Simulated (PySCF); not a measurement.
## What different calculations give for the nitrosonium cation NO⁺ (charge +1, singlet)

```csv
quantity,value,level,conditions
highest occupied level,-25.02 eV,"B3LYP/def2-TZVPD, PySCF",[1]
highest occupied level,-25.00 eV,"B3LYP/def2-TZVPD, PySCF",[2]
highest occupied level,-27.25 eV,"M06-2X/def2-TZVPD, PySCF",[1]
highest occupied level,-27.21 eV,"M06-2X/def2-TZVPD, PySCF",[2]
highest occupied level,-23.10 eV,"PBE/def2-TZVPD, PySCF",[2]
mean static polarisability,7.00 bohr³,"B3LYP/def2-TZVPD, PySCF",[2]
mean static polarisability,6.88 bohr³,"B3LYP/def2-TZVPD, PySCF",[1]
mean static polarisability,6.92 bohr³,"M06-2X/def2-TZVPD, PySCF",[2]
mean static polarisability,6.80 bohr³,"M06-2X/def2-TZVPD, PySCF",[1]
mean static polarisability,7.04 bohr³,"PBE/def2-TZVPD, PySCF",[2]
orbital gap,11.46 eV,"B3LYP/def2-TZVPD, PySCF",[2]
orbital gap,11.69 eV,"B3LYP/def2-TZVPD, PySCF",[1]
orbital gap,15.99 eV,"M06-2X/def2-TZVPD, PySCF",[1]
orbital gap,15.74 eV,"M06-2X/def2-TZVPD, PySCF",[2]
orbital gap,8.48 eV,"PBE/def2-TZVPD, PySCF",[2]
```

[1] gas phase, geometry PBE0-D3(BJ)/def2-TZVPD. [2] gas phase, geometry PBE-D3(BJ)/def2-TZVPD.

Each value carries the errors of the level beside it; levels differ from row to row.
